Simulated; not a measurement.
Input:

```yaml
crystal:
  periodic: [false, false, false]
  atoms:
    - { symbol: B, position_ang: [0.0, 0.0, 0.0] }
    - { symbol: C, position_ang: [0.0, 0.0, 1.95] }
    - { symbol: H, position_ang: [-0.9996, -0.3092, 2.3205] }
    - { symbol: H, position_ang: [0.7676, -0.7111, 2.3205] }
    - { symbol: H, position_ang: [0.232, 1.0203, 2.3205] }
    - { symbol: H, position_ang: [1.0305, 0.0, -0.595] }
    - { symbol: H, position_ang: [-1.0305, 0.0, -0.595] }
    - { symbol: F, position_ang: [-0.2075, -1.5233, 0.5108] }
    - { symbol: H, position_ang: [-0.149, -1.0941, 1.5278] }
basis:
  gaussian: { orbitals: def2-SVP }
hamiltonian:
  xc: b3lyp
  dispersion: d4
relax:
  f_tol: 0.15
  max_steps: 25
  restrain:
    - { distance: [0, 7], at: 2.52, k: 30.0 }
    - { distance: [8, 1], at: 2.31, k: 30.0 }
    - { distance: [0, 1], at: 1.6, k: 30.0 }
    - { distance: [8, 7], at: 0.92, k: 30.0 }
```

Launched with:

```bash
$ dft run input.yaml --threads 1 --pin off --max-ram 2048MiB --backend cpu --events-out ev --progress --plain --runs-dir out
```

Hardware: 1 thread of Arm Neoverse V2, on a shared host.

Problem. Roughly how long does this run take, and how much memory?

Solution. 18 s, with a peak of 0.14 GiB, for 9 ionic steps.
